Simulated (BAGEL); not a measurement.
**One shape, several levels: quartet SiH3S**

We compute a comparison of 3 runs (UHF/3-21G, UHF/6-31G*, FCI/STO-3G) of quartet SiH3S. 

The results are computed with BAGEL 1.2.2.

### Step 1. The structure to begin with

SiH3S has 5 atoms, charge 0, and is taken as a quartet. SMILES of the parent species: `[SiH2]S`. The coordinates come from a PBE0-D4/def2-TZVP relaxation. This is one conformer, not always the lowest. That shape belongs to the parent species and isn't relaxed for this state.

Bond lengths: Si1–S2 2.132 Å, Si1–H3 1.492 Å, Si1–H4 1.488 Å, S2–H5 1.344 Å. Angles: Si1–S2–H5 94.7°, S2–Si1–H3 111.4°, S2–Si1–H4 105.0°, H3–Si1–H4 110.5°.

### Step 2. A single-point energy at UHF/3-21G (density fitting with qzvpp-jkfit) (run 1)

File hf.json:

```json
{ "bagel" : [

{
  "title" : "molecule",
  "basis" : "3-21g",
  "df_basis" : "qzvpp-jkfit",
  "angstrom" : true,
  "geometry" : [
    { "atom" : "Si", "xyz" : [      -0.096300,      -0.694000,      -0.309300 ] },
    { "atom" : "S", "xyz" : [       0.273100,       1.406000,      -0.294500 ] },
    { "atom" : "H", "xyz" : [      -0.094500,      -1.256800,       1.073000 ] },
    { "atom" : "H", "xyz" : [      -1.440300,      -0.843200,      -0.929900 ] },
    { "atom" : "H", "xyz" : [       1.407800,       1.314300,       0.419300 ] }
  ]
},

{
  "title" : "uhf",
  "nopen" : 3
},

{
  "title" : "print",
  "file" : "orbitals.molden",
  "orbitals" : true
}

]}
```

Launch:

```bash
BAGEL_NUM_THREADS=1 BAGEL hf.json > hf.out
```

What it wrote:

```text
* using 1 threads per process

  ===============================================================
  ===============================================================

  *** Geometry ***

  { "atom" : "Si", "xyz" : [     -0.181981,     -1.311470,     -0.584492 ] },
  { "atom" : "S", "xyz" : [      0.516084,      2.656955,     -0.556524 ] },
  { "atom" : "H", "xyz" : [     -0.178579,     -2.375008,      2.027676 ] },
  { "atom" : "H", "xyz" : [     -2.721773,     -1.593417,     -1.757256 ] },
  { "atom" : "H", "xyz" : [      2.660356,      2.483667,      0.792362 ] },

  Number of auxiliary basis functions:      310

  Since a DF basis is specified, we compute 2- and 3-index integrals:
    o Being stored without compression. Storage requirement is 0.003 GB

  Number of basis functions:       32
  Number of electrons      :       33

    * METHOD: MOLECULE                             0.05

  *** Open-shell HF ***

  === Nuclear Repulsion ===
    80.9278954142

      * DIIS with orbital gradients will be used.

  === UHF iteration (3-21g) ===
      0       -684.39344924          0.02040798           0.02
      1       -684.43264066          0.00712923           0.01
      2       -684.43927236          0.00353692           0.01
[... 20 lines of this table left out ...]
     23       -684.44484140          0.00000001           0.02
    * SCF iteration converged.

    * S^2 (UHF) is 3.7667

    * Permanent dipole moment:
           (   -0.786497,    -1.357047,    -0.137992) a.u.

    * METHOD: UHF                                  0.42

    * METHOD: PRINT                                0.00

  ===============================================================
```

It took 1.6 s on 1 thread of Intel Xeon 6975P-C (Granite Rapids), shared host; peak memory 0.079 GiB.

### Step 3. The energy at UHF/6-31G(d) (density fitting with qzvpp-jkfit, spherical functions) (run 2)

File job.json:

```json
{ "bagel" : [

{
  "title" : "molecule",
  "basis" : "6-31gs.json",
  "df_basis" : "qzvpp-jkfit",
  "angstrom" : true,
  "geometry" : [
    { "atom" : "Si", "xyz" : [      -0.096300,      -0.694000,      -0.309300 ] },
    { "atom" : "S", "xyz" : [       0.273100,       1.406000,      -0.294500 ] },
    { "atom" : "H", "xyz" : [      -0.094500,      -1.256800,       1.073000 ] },
    { "atom" : "H", "xyz" : [      -1.440300,      -0.843200,      -0.929900 ] },
    { "atom" : "H", "xyz" : [       1.407800,       1.314300,       0.419300 ] }
  ]
},

{ "title" : "uhf", "nopen" : 3 },

{ "title" : "print", "file" : "orbitals.molden", "orbitals" : true }

]}
```

The basis set 6-31G* is read from a file made from the Basis Set Exchange's data (not shown).

Launch:

```bash
BAGEL_NUM_THREADS=1 BAGEL job.json > job.out
```

What it wrote:

```text
* using 1 threads per process

  ===============================================================
  ===============================================================

  *** Geometry ***

  { "atom" : "Si", "xyz" : [     -0.181981,     -1.311470,     -0.584492 ] },
  { "atom" : "S", "xyz" : [      0.516084,      2.656955,     -0.556524 ] },
  { "atom" : "H", "xyz" : [     -0.178579,     -2.375008,      2.027676 ] },
  { "atom" : "H", "xyz" : [     -2.721773,     -1.593417,     -1.757256 ] },
  { "atom" : "H", "xyz" : [      2.660356,      2.483667,      0.792362 ] },

  Number of auxiliary basis functions:      310

  Since a DF basis is specified, we compute 2- and 3-index integrals:
    o Being stored without compression. Storage requirement is 0.004 GB

  Number of basis functions:       42
  Number of electrons      :       33

    * METHOD: MOLECULE                             0.05

  *** Open-shell HF ***

  === Nuclear Repulsion ===
    80.9278954142

      * DIIS with orbital gradients will be used.

  === UHF iteration (6-31gs.json) ===
      0       -687.86407171          0.02055922           0.02
      1       -687.91357906          0.00728920           0.02
      2       -687.92219724          0.00329023           0.02
[... 27 lines of this table left out ...]
     30       -687.92739960          0.00000001           0.02
    * SCF iteration converged.

    * S^2 (UHF) is 3.7707

    * Permanent dipole moment:
           (   -0.699945,    -1.688364,    -0.099259) a.u.

    * METHOD: UHF                                  0.60

    * METHOD: PRINT                                0.00

  ===============================================================
```

Wall time 1.5 s (1 thread of Intel Xeon 6975P-C (Granite Rapids), shared host); peak memory 0.079 GiB.

### Step 4. A single-point energy at FCI/STO-3G (density fitting with qzvpp-jkfit) (run 3)

File calc.json:

```json
{ "bagel" : [

{
  "title" : "molecule",
  "basis" : "sto-3g",
  "df_basis" : "qzvpp-jkfit",
  "angstrom" : true,
  "geometry" : [
    { "atom" : "Si", "xyz" : [      -0.096300,      -0.694000,      -0.309300 ] },
    { "atom" : "S", "xyz" : [       0.273100,       1.406000,      -0.294500 ] },
    { "atom" : "H", "xyz" : [      -0.094500,      -1.256800,       1.073000 ] },
    { "atom" : "H", "xyz" : [      -1.440300,      -0.843200,      -0.929900 ] },
    { "atom" : "H", "xyz" : [       1.407800,       1.314300,       0.419300 ] }
  ]
},

{ "title" : "hf", "charge" : 1 },

{ "title" : "fci", "nstate" : 1, "ncore" : 10, "nspin" : 3 }

]}
```

Launch:

```bash
BAGEL_NUM_THREADS=1 BAGEL calc.json > calc.out
```

What it wrote:

```text
* using 1 threads per process

  ===============================================================
  ===============================================================

  *** Geometry ***

[... 29 lines left out ...]
    * SCF iteration converged.
[... 1 line left out ...]
    * Permanent dipole moment:
[... 53 lines left out ...]
     * ci vector, state   0, <S^2> = 3.7500
       22222aaa...     0.9170965520
       2222aaa2...    -0.1548335125
       2222aa2a...    -0.1497960190
       2a222a2a...     0.1012194466
       22222aa...a     0.1000275221
       222a2aa2...    -0.0652709747
       222a2aaa..b     0.0611211562
       22222aa.a..    -0.0579137535
       22a22aaab..    -0.0536897092
       222a22aa...     0.0535632297

    * METHOD: FCI                                  3.51

  ===============================================================
```

Wall time 4.8 s (1 thread of Intel Xeon 6975P-C (Granite Rapids), shared host); peak memory 0.15 GiB.

### Step 5. Overview of the runs

| run | level | start charge | start multiplicity | number of roots | energy (Eh) | dipole moment (D) | ⟨S²⟩ | wall time |
| --- | --- | --- | --- | --- | --- | --- | --- | --- |
| 1 | UHF/3-21G (density fitting with qzvpp-jkfit) | – | – | – | -684.444841 | 4.00 | 3.767 | 1.6 s |
| 2 | UHF/6-31G* (density fitting with qzvpp-jkfit, spherical functions) | – | – | – | -687.927400 | 4.65 | 3.771 | 1.5 s |
| 3 | FCI/STO-3G (density fitting with qzvpp-jkfit) | 1 | 1 | 1 | -680.259729 | – | – | 4.8 s |

### Step 6. Outcome

| quantity | value |
| --- | --- |
| run 3: total energy | -680.25973 Eh |

**Reading.** In run 3 the basis is minimal, so dipoles, gaps and forces are rough. All runs together took 7.9 s, the longest 4.8 s.
